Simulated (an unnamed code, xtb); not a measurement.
PBE against PBE0-D3(BJ) for [hydrogen isocyanide]+, multiplicity 2. Each level is taken at its own relaxed geometries (xtb for GFN1-xTB; the unnamed code for the rest; where no basis is named, def2-TZVP; DFT functionals carry a dispersion term only where D3 is named; B3LYP without a tag has the VWN-RPA local term).

The structure compared is the lowest at PBE0-D3(BJ) among those that both levels reach and that pass the checks made (modes over 15 cm⁻¹, clear bonding, no singlet with degenerate open orbitals and, where defined, T1 under 0.022 for singlets or 0.03 for open shells and <S²> within 0.1 of the pure value). Its geometry at PBE0-D3(BJ):

```xyz
3

C      1.0776     0.1850     0.0000
N     -0.0361    -0.0062     0.0000
H     -1.0414    -0.1788     0.0000
```
Charge +1, spin multiplicity 2.

```tsv
quantity	GFN1-xTB	B3LYP/6-31G*	PBE	PBE0-D3(BJ)	PBE − PBE0-D3(BJ)
mean N–C bond (Å)	1.139	1.141	1.141	1.130	+0.011
mean N–H bond (Å)	1.022	1.023	1.029	1.020	+0.009
highest mode (cm⁻¹)	3306	3596	3474	3578	-104
harmonic zero-point energy (kcal/mol)	9.61	10.18	9.78	10.28	-0.50
```

The ab initio and DFT runs are unrestricted. Only some starts were tried; other isomers or loose complexes may lie lower. Modes are matched by rank, not by symmetry. CCSD(T) was run as well and its T1 diagnostic is 0.037 or more at all its ends: a warning sign that the checks above can't see in DFT.

PBE0-D3(BJ) is itself an approximate functional, so these are differences between two approximations. Differences are taken before rounding.
Like structures have the same bonds, angles within 12° and torsions within 30°; open shells and d-metal species must also agree within 0.045 Å and 12 % in the top mode, and such a diatomic may not be both longer by over 0.015 Å and stiffer by over 3 % at one level, to screen out the grossest mismatches of electronic state.
GFN1-xTB: This xTB method has no spin polarisation; the multiplicity only sets the occupations.
Bonds are judged by distance (1.2 times the sum of covalent radii, 1.32 for bridging hydrogen, 1.5 where pieces are held stiffly; atoms across a flat four-ring of two O, N, S or halogen bridges, and doubly bridged s-block atoms, are not joined).
